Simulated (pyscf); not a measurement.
PySCF, gas phase, ωB97X-D3(BJ)/def2-SVP geometries. MP2 and CC: frozen core, UHF for open shells. ΔMP2 is the change of the MP2 total energy from the triple- to the quadruple-zeta basis.

### Question
For the elementary gas-phase step H₂Se + H₂C=CH₂ → H₃C–CH₂–SeH (singlet surface; H–Se broken, C–Se, C–H formed), what barrier and reaction energy does CCSD(T)/def2-TZVPP + ΔMP2(QZVPP) give, measured from the separated reactants?

### Answer
ΔE‡ = 1.81 eV, ΔE = -1.07 eV. Zero-point energy shifts the barrier by +0.03 eV. It is an addition of H–Se across the C=C bond, with an imaginary mode of 1212i cm⁻¹. On the product side the descent stops before the methyl group has fully turned to its staggered position, 0.15 eV over the lowest minimum found and 3.02 eV under the saddle at ωB97X-D3(BJ)/def2-TZVP. At ωB97X-D3(BJ)/def2-TZVP the barrier from the zero used here is 1.93 eV. This is the saddle that the search found; another between the same sides may lie lower. The CCSD(T) − MP2 part came from the unnamed code, without density fitting, on the same reference. The frozen core leaves the outer d or s,p core shells of the metals and heavy elements correlated in the MP2 and CC values, and def2-TZVPP describes them poorly, which can shift differences by a few kcal/mol. Elements up to Kr have no core potential and no relativistic terms here.
